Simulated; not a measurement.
Program: an electronic-structure code.

Input:

```yaml
crystal:
  periodic: [false, false, false]
  atoms:
    - { symbol: B, position_ang: [-0.001584, -0.254628, -0.150166] }
    - { symbol: H, position_ang: [-0.006327, -0.872498, 0.874892] }
    - { symbol: "N", position_ang: [1.237218, 0.059146, -0.747181] }
    - { symbol: H, position_ang: [2.112754, -0.211432, -0.336199] }
    - { symbol: H, position_ang: [1.34197, 0.591337, -1.595852] }
    - { symbol: "N", position_ang: [-1.235842, 0.13038, -0.713855] }
    - { symbol: H, position_ang: [-2.114044, -0.089744, -0.279029] }
    - { symbol: H, position_ang: [-1.334145, 0.64744, -1.572611] }
basis:
  gaussian: { orbitals: def2-mTZVP }
hamiltonian:
  xc: r2scanh
md:
  timestep: 0.25
  n_steps: 25
  ensemble: nve
  temperature: 700.0
  initial_velocities: maxwell_boltzmann
  seed: 952282
  temperature_schedule: [{ n_steps: 10, end_temperature: 100.0 }]
```

Run as:

```bash
$ dft run input.yaml --threads 1 --pin off --max-ram 2048MiB --backend cpu --events-out ev --progress --plain --runs-dir out
```

Question: What does the program answer?

Answer: The input was rejected before any iteration.

```
Error: invalid value for `md.temperature_schedule`: only applies to ensemble: nvt_langevin, nvt_nose_hoover or npt_langevin, whose set-point it moves — drop it or switch ensemble
```

Cost: the r2SCANh/def2-mTZVP dynamics run behind this (8 atoms in its input) lasted 0.03 s of wall time on one thread of Arm Neoverse V1. The host was shared, and the program was a development build.
